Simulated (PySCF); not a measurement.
## Calibrating a computed vertical ionisation energy

These are calculated values, ωB97X-D3(BJ)/ma-def2-TZVP in PySCF (grid level 2) at geometries from PBE0-D3(BJ)/ma-def2-SVP.

```json
{"molecule": "3-pyrroline, `C1=CCNC1` (C4H7N)", "computed / eV": "8.40", "measured / eV": "8.61"}
{"molecule": "imidazole, `c1c[nH]cn1` (C3H4N2)", "computed / eV": "8.94", "measured / eV": "8.87"}
{"molecule": "N,N-dimethylformamide, `CN(C)C=O` (C3H7NO)", "computed / eV": "9.39", "measured / eV": "9.20"}
{"molecule": "acrylamide, `C=CC(N)=O` (C3H5NO)", "computed / eV": "9.87", "measured / eV": "?"}
{"molecule": "2-propanimine, `CC(C)=N` (C3H7N)", "computed / eV": "9.88", "measured / eV": "10.00"}
{"molecule": "1,3,5-triazine, `c1ncncn1` (C3H3N3)", "computed / eV": "10.63", "measured / eV": "10.51"}
{"molecule": "2H-azirine, `C1=NC1` (C2H3N)", "computed / eV": "10.69", "measured / eV": "10.58"}
{"molecule": "fumaronitrile, `N#C/C=C/C#N` (C4H2N2)", "computed / eV": "11.14", "measured / eV": "11.30"}
```

**Question.** Fit a straight line to the complete rows and predict the measured value of `C=CC(N)=O` (C3H5NO).

**Answer.** measured = 0.209 + 0.9789·computed (7 points, rms 0.15 eV, correlation 0.988). At 9.87 this gives 9.87 eV; the measured value is 10.00 eV, so the fit is off by 0.13.

Measured values: NIST Chemistry WebBook, evaluated or the median of agreeing entries.

(acrylamide) Hardware: 1 thread of Arm Neoverse V1, shared with other jobs. Command: `OMP_NUM_THREADS=1 python redox_run.py task.json out`. Structures, frequencies and single points: 19 min.
